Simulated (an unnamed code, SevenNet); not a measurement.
## Litharge SnO: equilibrium volume per atom by level of theory

No measured value is used here.

```tsv
level (code)	value (Å³/atom)
SevenNet-0	20.88
LDA (unnamed code)	16.52
PBE (unnamed code)	18.97
PBEsol+SOC (unnamed code)	17.17
PBE-D4 (unnamed code)	17.41
r²SCAN+rVV10 (unnamed code)	17.12
HSE06 (unnamed code)	18.10
PBE0-D4 (unnamed code)	16.78
```

SevenNet-0: the cell is longer along c than the first-principles ones, with the same kind of layers set further apart. LDA: LDA has no dispersion term either, though it tends to give short spacings of layers, chains or molecules. PBE: for a layered or molecular solid the relaxed cell lies over 5 % above the published volume, where the minimum can be shallow. PBE, PBEsol+SOC, HSE06: the cell comes from a level without a dispersion term, which matters for the spacing of layers, chains or molecules. PBE-D4, PBE0-D4: a distance lies near a switch of the dispersion term, which can move the cell. Cutoffs and k meshes differ between the levels. The unnamed code's density-functional and Hartree–Fock values are scalar-relativistic unless marked +SOC, with PAW data made under PBE.

Machine-learned potentials (SevenNet-0) are trained on DFT data: a solid inside that data is no test of them.

The unnamed code is a first-principles code.
